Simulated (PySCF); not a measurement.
Does the structure fit the spectrum?

A compound C₄H₄O₂ gives the data below (simulated from a calculation) and was assigned the structure `O=C1C=CCO1`.

$^{13}$C{$^{1}$H} NMR (computed): δ 179.8 (C), 152.3 (CH), 112.3 (CH), 35.7 (CH2).

$^{1}$H NMR (400 MHz, computed): δ 6.92 (dt, J = 4.6, 3.4 Hz, 1H), 5.60 (dt, J = 4.6, 3.3 Hz, 1H), 3.11 (t, J = 3.3 Hz, 2H).

Theoretical values (PySCF 2.14.0 with density-fitted response routines): J: B3LYP/pcJ-1 (without the spin–dipole term), σ from GIAO-PBE0/pcSseg-1, coordinates at the GFN2-xTB level. Averaged over atoms made equivalent by symmetry, fast rotation or ring inversion, non-relativistic, a single conformation, no solvent.

δ = σ(ref) − σ, references computed at the same level: TMS for $^{1}$H (σref 31.72), $^{13}$C (σref 186.93).

(1) Compare with the shifts computed for the proposed structure, pairing carbons in order of shift.

(2) Which isomer fits?

## Answers

(1) Numbering as in the mapped SMILES `[O:1]=[C:2]1[CH:3]=[CH:4][CH2:5][O:6]1`. Each H is labelled by its parent atom.

| atom | computed for proposal | given list | difference |
| --- | --- | --- | --- |
| C2 | 176.1 | 179.8 | -3.7 |
| C4 | 159.4 | 152.3 | +7.1 |
| C3 | 132.0 | 112.3 | +19.7 |
| C5 | 74.5 | 35.7 | +38.8 |

The rms difference is 22.1 ppm and the largest +38.8 ppm at C5 (allylic sp3 CH2 bonded to O). The proposal doesn't fit.

(2) `O=C1CC=CO1`.

Carbon types of the structure: 1 × C, 2 × CH, 1 × CH2, which accounts for all hydrogens. δC 179.8: ester carbonyl carbon; lone-pair donation from the attached heteroatom keeps it upfield of a ketone carbonyl. δC 152.3: alkene carbon bearing oxygen; an sp2 carbon further deshielded by the attached heteroatom. δC 112.3: β carbon of an enol-ether or enamine type C=C; the O or N lone pair pushes π density onto this β carbon and shields it. δC 35.7: sp3 CH2 α to a carbonyl; the adjacent C=O deshields it moderately. The protons at 5.60 and 6.92 share a coupling of 4.6 Hz (vicinal, cis across C=C). The protons at 3.11 and 5.60 share a coupling of 3.3 Hz (vicinal).

Other isomers checked: C#CC(=O)OC (rms 41.1 ppm); C1=COC=CO1 (rms 56.2 ppm).

The shifts were computed for this structure.

Multiplet labels drop couplings under 1 Hz and merge nearly equal ones. Unscaled 3J(H,H) at this level run about 10 % above measured values. Shifts are as computed. Against solution values, carbons near 30 ppm lie about +3 ppm off and those near 130 ppm about +5 ppm. Of 1211 compounds with measured shifts, 218 miss one by over three times the rms of a fit or turn the order of signals round; such compounds aren't used in these exercises.

Wall-clock times with 10 atoms in the input: PBE0/pcSseg-1 NMR shielding (4 runs), 7.9 to 10 s each; B3LYP/pcJ-1 indirect spin-spin coupling, 20 s. They ran on one thread (processor not recorded). The times give a sense of scale, and aren't a controlled comparison.
